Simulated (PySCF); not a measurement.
PySCF input for H2Si, SMILES [SiH2] (connectivity only; charge and spin as stated), charge +1, multiplicity 2, PBE0/def2-TZVPD. The structure is a stationary point at PBE0-D3(BJ)/def2-TZVPD. The isomer is the one that the SMILES or the coordinates give; other isomers of the formula were not compared.

```python
import numpy as np
from pyscf import gto, scf, dft, lo
from pyscf.data import radii
from pyscf.prop.polarizability import uks as pol

mol = gto.M(
    atom='''
    Si    0.00000000    0.00000000   -0.09352959
    H     0.00000000   -1.28982323    0.65470711
    H     0.00000000    1.28982323    0.65470711
    ''',
    basis='def2-TZVPD',
    charge=1,
    spin=1,
    max_memory=1600,
    verbose=4,
)
mf = dft.UKS(mol, xc='pbe0').density_fit(auxbasis='def2-universal-jkfit')
mf.grids.level = 3
mf.conv_tol = 1e-10
mf.max_cycle = 100
mf.kernel()
fine, coarse = mf.grids, dft.Grids(mol).set(level=1).build(with_non0tab=True)
for _ in range(3):  # follow internal instabilities
    mf.grids = coarse
    mo, _, stable, _ = mf.stability(return_status=True, nroots=4)
    mf.grids = fine
    if stable:
        break
    mf.kernel(mf.make_rdm1(mo, mf.mo_occ))
mf.analyze()

# [left out here: the lines that compute and print the populations, bond orders and multipoles]
```

Log of the run:

```
PySCF version 2.14.0

[INPUT] verbose = 4
[INPUT] num. atoms = 3
[INPUT] num. electrons = 15
[INPUT] charge = 1
[INPUT] spin (= nelec alpha-beta = 2S) = 1
[INPUT] symmetry False subgroup None
[INPUT] Mole.unit = angstrom
[INPUT] Symbol           X                Y                Z      unit          X                Y                Z       unit  Magmom
[INPUT]  1 Si     0.000000000000   0.000000000000  -0.093529590000 AA    0.000000000000   0.000000000000  -0.176745309643 Bohr   0.0
[INPUT]  2 H      0.000000000000  -1.289823230000   0.654707110000 AA    0.000000000000  -2.437412653802   1.237217129705 Bohr   0.0
[INPUT]  3 H      0.000000000000   1.289823230000   0.654707110000 AA    0.000000000000   2.437412653802   1.237217129705 Bohr   0.0

nuclear repulsion = 10.1417946423913
number of shells = 25
number of NR pGTOs = 91
number of NR cGTOs = 61
basis = def2-TZVPD
ecp = {}


[settings echo left out]
init E= -290.304850981772
  alpha nocc = 8  HOMO = -0.201704483257675  LUMO = -0.137041018982995
  beta  nocc = 7  HOMO = -0.378023747664601  LUMO = -0.201704483257672

WARN: HOMO -0.201704483257675 >= LUMO -0.201704483257672

cycle= 1 E= -290.128780617414  delta_E= 0.176  |g|= 0.183  |ddm|= 0.819
  alpha nocc = 8  HOMO = -0.587522807615008  LUMO = -0.416103079447879
  beta  nocc = 7  HOMO = -0.679044556942513  LUMO = -0.450573057265434
  HOMO = -0.587522807615  LUMO = -0.450573057265  gap/eV = 3.72659
cycle= 2 E= -290.154104013388  delta_E= -0.0253  |g|= 0.11  |ddm|= 0.454
  alpha nocc = 8  HOMO = -0.553194197349743  LUMO = -0.376948406312138
  beta  nocc = 7  HOMO = -0.655126968159356  LUMO = -0.406981042141249
  HOMO = -0.55319419735  LUMO = -0.406981042141  gap/eV = 3.97866
cycle= 3 E= -290.158733007592  delta_E= -0.00463  |g|= 0.0101  |ddm|= 0.149
  alpha nocc = 8  HOMO = -0.547688772478633  LUMO = -0.36859605814057
  beta  nocc = 7  HOMO = -0.646166552228312  LUMO = -0.395825982875719
  HOMO = -0.547688772479  LUMO = -0.395825982876  gap/eV = 4.13240
cycle= 4 E= -290.158813877392  delta_E= -8.09e-05  |g|= 0.00226  |ddm|= 0.02
  alpha nocc = 8  HOMO = -0.548540343763973  LUMO = -0.369267872024194
  beta  nocc = 7  HOMO = -0.64667064105809  LUMO = -0.395338656870132
  HOMO = -0.548540343764  LUMO = -0.39533865687  gap/eV = 4.16883
cycle= 5 E= -290.158820134787  delta_E= -6.26e-06  |g|= 0.000333  |ddm|= 0.00564
  alpha nocc = 8  HOMO = -0.548703390406311  LUMO = -0.369341031975344
  beta  nocc = 7  HOMO = -0.646801287604786  LUMO = -0.395345406084058
  HOMO = -0.548703390406  LUMO = -0.395345406084  gap/eV = 4.17308
cycle= 6 E= -290.158820290582  delta_E= -1.56e-07  |g|= 6.05e-05  |ddm|= 0.000953
  alpha nocc = 8  HOMO = -0.548703758946887  LUMO = -0.369351586203646
  beta  nocc = 7  HOMO = -0.646814116353134  LUMO = -0.395329658940829
  HOMO = -0.548703758947  LUMO = -0.395329658941  gap/eV = 4.17352
cycle= 7 E= -290.158820296165  delta_E= -5.58e-09  |g|= 1.77e-05  |ddm|= 0.000162
  alpha nocc = 8  HOMO = -0.548706178391495  LUMO = -0.369351148237733
  beta  nocc = 7  HOMO = -0.646809831105516  LUMO = -0.395329646285573
  HOMO = -0.548706178391  LUMO = -0.395329646286  gap/eV = 4.17359
cycle= 8 E= -290.158820296556  delta_E= -3.91e-10  |g|= 4.28e-06  |ddm|= 3.53e-05
  alpha nocc = 8  HOMO = -0.548705780475069  LUMO = -0.369351080130341
  beta  nocc = 7  HOMO = -0.64681117505307  LUMO = -0.395329447462851
  HOMO = -0.548705780475  LUMO = -0.395329447463  gap/eV = 4.17358
cycle= 9 E= -290.158820296591  delta_E= -3.52e-11  |g|= 7.74e-07  |ddm|= 9.03e-06
  alpha nocc = 8  HOMO = -0.548705807833386  LUMO = -0.369351071127674
  beta  nocc = 7  HOMO = -0.64681085666885  LUMO = -0.395329462017553
  HOMO = -0.548705807833  LUMO = -0.395329462018  gap/eV = 4.17358
Extra cycle  E= -290.158820296591  delta_E= -1.14e-13  |g|= 2.86e-07  |ddm|= 1.34e-06
converged SCF energy = -290.158820296591  <S^2> = 0.75242323  2S+1 = 2.0024218
tot grids = 11360
uhf_internal: lowest eigs of H = [0.14133542 0.30855252 0.32828753 0.43022148]
<class 'pyscf.df.df_jk.DFUKS'> wavefunction is stable in the internal stability analysis
**** SCF Summaries ****
Total Energy =                        -290.158820296590875
Nuclear Repulsion Energy =              10.141794642391268
One-electron Energy =                 -417.038707766994492
Two-electron Energy =                  116.738092828012341
Two-electron Coulomb Energy =          137.937820114272540
DFT Exchange-Correlation Energy =      -21.199727286260199
HOMO-LUMO gap [eV] =                     4.173582952331633
**** MO energy ****
                             alpha | beta                alpha | beta
MO #1   energy= -66.6167418821573  | -66.6126098745338  occ= 1 | 1
MO #2   energy= -5.69061897402657  | -5.68515750049718  occ= 1 | 1
MO #3   energy= -4.02941706890471  | -4.02615775669167  occ= 1 | 1
MO #4   energy= -4.02539422054947  | -4.01449670373705  occ= 1 | 1
MO #5   energy= -4.01731474838596  | -4.01249074741164  occ= 1 | 1
[...]
MO #36  energy= 0.717863498641313  | 0.747628399919507  occ= 0 | 0
MO #37  energy= 0.72231540549793   | 0.753682826169996  occ= 0 | 0
MO #38  energy= 0.725452426941474  | 0.758058151009816  occ= 0 | 0
MO #39  energy= 0.738295404317608  | 0.759287994456447  occ= 0 | 0
MO #40  energy= 0.77705717759604   | 0.798511970213957  occ= 0 | 0
MO #41  energy= 0.787718369901882  | 0.807973359617277  occ= 0 | 0
MO #42  energy= 0.795104476439029  | 0.824861737278615  occ= 0 | 0
MO #43  energy= 0.805942337111814  | 0.827072750102443  occ= 0 | 0
MO #44  energy= 0.828140029323546  | 0.848102485112602  occ= 0 | 0
MO #45  energy= 0.870020546372588  | 0.883356363273665  occ= 0 | 0
MO #46  energy= 0.942593392849609  | 0.955842981592804  occ= 0 | 0
MO #47  energy= 0.983961274899691  | 1.01689683570964   occ= 0 | 0
MO #48  energy= 1.15600841282384   | 1.19227321402466   occ= 0 | 0
MO #49  energy= 1.22212116684637   | 1.23031914750018   occ= 0 | 0
MO #50  energy= 1.49180965517816   | 1.51123507016521   occ= 0 | 0
MO #51  energy= 1.61298442169704   | 1.63069060666475   occ= 0 | 0
MO #52  energy= 1.6438968672014    | 1.66035920034746   occ= 0 | 0
MO #53  energy= 1.81381161601952   | 1.83856143452308   occ= 0 | 0
MO #54  energy= 2.11148658008575   | 2.12894819244277   occ= 0 | 0
MO #55  energy= 2.14671156113171   | 2.16382058329201   occ= 0 | 0
MO #56  energy= 2.45312114686258   | 2.47061134541424   occ= 0 | 0
MO #57  energy= 2.66047793915597   | 2.67700148592487   occ= 0 | 0
MO #58  energy= 5.69088048951136   | 5.69948494988905   occ= 0 | 0
MO #59  energy= 5.84877945448674   | 5.87418094592704   occ= 0 | 0
MO #60  energy= 5.97960254171146   | 5.9849830419234    occ= 0 | 0
MO #61  energy= 9.72325829770519   | 9.73439673534418   occ= 0 | 0

To work with the spin densities directly, `use mulliken_meta_spin()` only printing them here.

 ** Mulliken spin pop alpha/beta on meta-lowdin orthogonal AOs **
 ** Mulliken Spin Density (per AO)  **
spin_pop of  0 Si 1s       -0.00000
spin_pop of  0 Si 2s        0.00001
spin_pop of  0 Si 3s        0.18751
spin_pop of  0 Si 4s        0.00062
spin_pop of  0 Si 5s        0.00003
spin_pop of  0 Si 6s        0.00004
spin_pop of  0 Si 2px      -0.00001
spin_pop of  0 Si 2py      -0.00000
spin_pop of  0 Si 2pz       0.00002
spin_pop of  0 Si 3px       0.00001
spin_pop of  0 Si 3py      -0.01394
spin_pop of  0 Si 3pz       0.67175
spin_pop of  0 Si 4px       0.00000
spin_pop of  0 Si 4py       0.00007
spin_pop of  0 Si 4pz       0.00727
spin_pop of  0 Si 5px       0.00000
spin_pop of  0 Si 5py      -0.00001
spin_pop of  0 Si 5pz       0.00001
spin_pop of  0 Si 6px       0.00000
spin_pop of  0 Si 6py      -0.00000
spin_pop of  0 Si 6pz       0.00001
spin_pop of  0 Si 3dxy      0.00000
spin_pop of  0 Si 3dyz     -0.00108
spin_pop of  0 Si 3dz^2    -0.00008
spin_pop of  0 Si 3dxz     -0.00000
spin_pop of  0 Si 3dx2-y2    0.00260
spin_pop of  0 Si 4dxy      0.00000
spin_pop of  0 Si 4dyz     -0.00010
spin_pop of  0 Si 4dz^2     0.00012
spin_pop of  0 Si 4dxz      0.00000
spin_pop of  0 Si 4dx2-y2    0.00018
spin_pop of  0 Si 5dxy     -0.00000
spin_pop of  0 Si 5dyz     -0.00002
spin_pop of  0 Si 5dz^2     0.00000
spin_pop of  0 Si 5dxz      0.00000
spin_pop of  0 Si 5dx2-y2    0.00003
spin_pop of  0 Si 4f-3     -0.00001
spin_pop of  0 Si 4f-2     -0.00000
spin_pop of  0 Si 4f-1     -0.00009
spin_pop of  0 Si 4f+0     -0.00004
spin_pop of  0 Si 4f+1     -0.00000
spin_pop of  0 Si 4f+2      0.00020
spin_pop of  0 Si 4f+3      0.00000
spin_pop of  1 H 1s        0.07117
spin_pop of  1 H 2s        0.00041
spin_pop of  1 H 3s        0.00010
spin_pop of  1 H 2px       0.00000
spin_pop of  1 H 2py       0.00043
spin_pop of  1 H 2pz      -0.00018
spin_pop of  1 H 3px       0.00000
spin_pop of  1 H 3py       0.00020
spin_pop of  1 H 3pz       0.00033
spin_pop of  2 H 1s        0.07117
spin_pop of  2 H 2s        0.00041
spin_pop of  2 H 3s        0.00010
spin_pop of  2 H 2px       0.00000
spin_pop of  2 H 2py       0.00043
spin_pop of  2 H 2pz      -0.00018
spin_pop of  2 H 3px       0.00000
spin_pop of  2 H 3py       0.00020
spin_pop of  2 H 3pz       0.00033
 ** Mulliken Spin Density (per atom)  **
spin density of  0 Si =      0.85510
spin density of  1 H =      0.07245
spin density of  2 H =      0.07245
 ** Mulliken pop alpha/beta on meta-lowdin orthogonal AOs **
 ** Mulliken pop       alpha | beta **
pop of  0 Si 1s        0.99999 | 0.99999
pop of  0 Si 2s        0.99986 | 0.99985
pop of  0 Si 3s        0.79599 | 0.60847
pop of  0 Si 4s        0.00586 | 0.00524
pop of  0 Si 5s        0.00008 | 0.00005
pop of  0 Si 6s        0.00007 | 0.00003
pop of  0 Si 2px       0.99992 | 0.99993
pop of  0 Si 2py       0.99996 | 0.99996
pop of  0 Si 2pz       0.99996 | 0.99994
pop of  0 Si 3px       0.00004 | 0.00003
pop of  0 Si 3py       0.43354 | 0.44748
pop of  0 Si 3pz       0.69987 | 0.02812
pop of  0 Si 4px       0.00002 | 0.00002
pop of  0 Si 4py       0.01379 | 0.01372
pop of  0 Si 4pz       0.00863 | 0.00137
pop of  0 Si 5px       0.00002 | 0.00002
pop of  0 Si 5py       0.00003 | 0.00004
pop of  0 Si 5pz       0.00003 | 0.00002
pop of  0 Si 6px       0.00000 | 0.00000
pop of  0 Si 6py       0.00001 | 0.00001
pop of  0 Si 6pz       0.00001 | 0.00000
pop of  0 Si 3dxy     -0.00000 | -0.00000
pop of  0 Si 3dyz      0.00554 | 0.00663
pop of  0 Si 3dz^2     0.00059 | 0.00066
pop of  0 Si 3dxz      0.00000 | 0.00000
pop of  0 Si 3dx2-y2    0.00475 | 0.00215
pop of  0 Si 4dxy      0.00000 | -0.00000
pop of  0 Si 4dyz      0.00089 | 0.00099
pop of  0 Si 4dz^2     0.00020 | 0.00008
pop of  0 Si 4dxz      0.00000 | 0.00000
pop of  0 Si 4dx2-y2    0.00045 | 0.00027
pop of  0 Si 5dxy     -0.00000 | 0.00000
pop of  0 Si 5dyz      0.00004 | 0.00006
pop of  0 Si 5dz^2     0.00000 | 0.00000
pop of  0 Si 5dxz      0.00000 | 0.00000
pop of  0 Si 5dx2-y2    0.00004 | 0.00000
pop of  0 Si 4f-3      0.00002 | 0.00003
pop of  0 Si 4f-2     -0.00000 | -0.00000
pop of  0 Si 4f-1      0.00001 | 0.00011
pop of  0 Si 4f+0      0.00012 | 0.00015
pop of  0 Si 4f+1      0.00000 | 0.00000
pop of  0 Si 4f+2      0.00046 | 0.00026
pop of  0 Si 4f+3      0.00000 | 0.00000
pop of  1 H 1s        0.50411 | 0.43294
pop of  1 H 2s        0.00551 | 0.00510
pop of  1 H 3s        0.00026 | 0.00016
pop of  1 H 2px       0.00000 | 0.00000
pop of  1 H 2py       0.00300 | 0.00257
pop of  1 H 2pz       0.00070 | 0.00088
pop of  1 H 3px       0.00000 | 0.00000
pop of  1 H 3py       0.00039 | 0.00019
pop of  1 H 3pz       0.00063 | 0.00031
pop of  2 H 1s        0.50411 | 0.43294
pop of  2 H 2s        0.00551 | 0.00510
pop of  2 H 3s        0.00026 | 0.00016
pop of  2 H 2px       0.00000 | 0.00000
pop of  2 H 2py       0.00300 | 0.00257
pop of  2 H 2pz       0.00070 | 0.00088
pop of  2 H 3px       0.00000 | 0.00000
pop of  2 H 3py       0.00039 | 0.00019
pop of  2 H 3pz       0.00063 | 0.00031
In total             8.00000 | 7.00000
 [note: PySCF takes these on meta-Lowdin orbitals]
 ** Mulliken atomic charges   ( Nelec_alpha | Nelec_beta ) **
charge of  0Si =      0.91353  (     6.97078      6.11568 )
charge of  1H =      0.04323  (     0.51461      0.44216 )
charge of  2H =      0.04323  (     0.51461      0.44216 )

WARN: System has nonzero charge 1; the dipole moment is origin-dependent.
Location of origin: [0. 0. 0.]

Dipole moment(X, Y, Z, Debye): -0.00000, -0.00000,  0.01805
Mulliken charges [0.67  0.165 0.165] spin [0.7878 0.1061 0.1061]
lowdin charges [ 1.1986 -0.0993 -0.0993] spin [0.7855 0.1073 0.1073]
meta_lowdin charges [0.9135 0.0432 0.0432] spin [0.8551 0.0724 0.0724]
bond order Si1-H2: Mayer 0.877, Wiberg (Lowdin) 1.148
bond order Si1-H3: Mayer 0.877, Wiberg (Lowdin) 1.148
bond order H2-H3: Mayer 0.035, Wiberg (Lowdin) 0.157
dipole / D [-0.    -0.     0.018] traceless quadrupole (Buckingham) / D A [[ 1.4963 -0.      0.    ]
 [-0.      0.1103 -0.    ]
 [ 0.     -0.     -1.6066]]
ESP charges [0.8894 0.0553 0.0553]
Isotropic polarizability 21.5079259363
Polarizability anisotropy 5.22544725715
```

The run converged.

Cost: roughly 8 core-seconds.
